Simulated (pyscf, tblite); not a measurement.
**Routes from HO–AlH₂ (SMILES [OH][AlH2])**

Candidate steps break at most two bonds and form at most two. Each was searched with GFN2-xTB (tblite) first. Optimised with ωB97X-D3(BJ)/def2-SVP in PySCF. Energies: ωB97M-D3(BJ)/def2-TZVP, kcal/mol, from the reactant's lowest minimum found, singlet surface; ΔG‡ with ideal gas, 1 atm, RRHO with modes under 100 cm⁻¹ raised to 100, one conformer, R ln 2 for chiral ones without a mode under 150 cm⁻¹.

```csv
products,type,ΔE‡,ΔE,ΔG‡ 298 K,ΔG‡ 900 K,ν‡ (cm⁻¹)
O=AlH + H₂,elimination,66.4,+60.1,64.1,65.5,975i
HO–Al [singlet] + H₂,"1,1-elimination",81.3,+16.1,78.9,79.1,1671i
HO–AlH₂,concerted two-bond exchange,124.7,0.0,119.2,120.2,1949i
```

Candidates for which no direct saddle was found, with how the search ended (this doesn't prove that none exists):
- H₂O + AlH: search ended on a saddle between other species

Plain bond fissions and candidates not yet searched are not listed, and one of them may be faster. Each barrier is that of the saddle found; lower ones may exist. One closed-shell reference is unstable to symmetry breaking; treat the single-reference values with care.
